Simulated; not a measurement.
1T (CdI2-type) HfS2 was calculated with r²SCAN-D4 (plane waves, PAW).

Numerical settings: plane-wave cutoff 560 eV, 12×12×6 k mesh (along the axes of the cell as run), Fermi–Dirac smearing 0.01 eV, scalar-relativistic PAW data made under PBE.

Energies at three volumes about the minimum:

| V (Å³/atom) | E − E_lowest (meV/atom) |
|---|---|
| 22.316 | 0.77 |
| 22.771 | 0.00 |
| 23.227 | 0.58 |

### Question
Fit a parabola by hand: where is the minimum, and what is the bulk modulus?

### Answer
Slopes: (0.00 − 0.77)/(22.771 − 22.316) = -1.692 and (0.58 − 0.00)/(23.227 − 22.771) = 1.272 meV/Å³. Curvature E″ = 2 × (1.272 − (-1.692))/(23.227 − 22.316) = 6.507 meV/Å⁶. From the middle of the first interval, the slope vanishes at V0 = 22.5435 − (-1.692)/6.507 = 22.804 Å³/atom. B = V0 E″ = 22.804 × 6.507 meV/Å³ × 0.1602 GPa per meV/Å³ = 23.8 GPa. The full Birch–Murnaghan fit to all volumes gives V0 = 22.781 Å³/atom and B0 = 23.5 GPa.

Shape and atoms are relaxed at each volume.

Note: the bulk modulus comes from volumes at which shape and atoms were relaxed.
